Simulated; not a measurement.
Input (SVWN5/def2-TZVPD):

Input:
```yaml
crystal:
  periodic: [false, false, false]
  atoms:
    - {symbol: C, position_ang: [-1.09700735, 0.02218577, -0.07657521]}
    - {symbol: C, position_ang: [0.33441975, 0.08650174, -0.42881282]}
    - {symbol: N, position_ang: [1.27777891, -0.09409640, 0.42009836]}
    - {symbol: H, position_ang: [-1.59949817, -0.77086170, -0.63461098]}
    - {symbol: H, position_ang: [-1.18011220, -0.19946646, 1.00036048]}
    - {symbol: H, position_ang: [-1.58931638, 0.97687793, -0.27410985]}
basis:
  gaussian:
    orbitals: def2-TZVPD
hamiltonian:
  xc: {name: SVWN5}
magnetization: {spin_polarized: true, initial_magnetization: 2}
output: {forces: true}
```

End of the output:

```
WARN dft: RAYON_NUM_THREADS=1 ignored (pool sized by the plan → 1); use --threads N
Functional definition: SVWN5
integrals: 0.03 GiB planned
680 factors; their error is unknown
mean field: 0.45 GiB planned
mean field evaluation 1: about -3569.5053 eV, gradient 4.1e1 eV
mean field evaluation 2: about -3562.3636 eV, gradient 5.3e1 eV
mean field evaluation 4: about -3576.3385 eV, gradient 1.1e1 eV
mean field evaluation 8: about -3576.8799 eV, gradient 1.4e-1 eV
mean field evaluation 16: about -3576.8587 eV, gradient 1.3e-4 eV
mean field evaluation 32: about -3575.9818 eV, gradient 9.0e-4 eV
mean field -3576.85869184 eV, -131.4471324433 hartree, gradient 1.6e-5 eV, S^2 2.002834; 5 other end points of the search recorded, 0 dependent functions left out
the calculation of the forces begins
reference -3576.85873309 eV, -131.4471339591 hartree; 12, 10 occupied and 126, 128 virtual orbitals, 680 factors
Total energy: -3576.85873309 eV, -131.4471339591 hartree
Atom 0 at    -1.097007     0.022186    -0.076575 Å, force     1.012585     0.042837    -0.236278 eV/Å
Atom 1 at     0.334420     0.086502    -0.428813 Å, force    -0.311693    -0.003843     0.027436 eV/Å
Atom 2 at     1.277779    -0.094096     0.420098 Å, force    -0.414551     0.017861    -0.074883 eV/Å
Atom 3 at    -1.599498    -0.770862    -0.634611 Å, force    -0.108022    -0.327470    -0.150849 eV/Å
Atom 4 at    -1.180112    -0.199466     1.000360 Å, force    -0.074311    -0.091002     0.443286 eV/Å
Atom 5 at    -1.589316     0.976878    -0.274110 Å, force    -0.104008     0.361618    -0.008712 eV/Å
Dipole moment:    -0.587814     0.029379    -0.125828 e Å
```
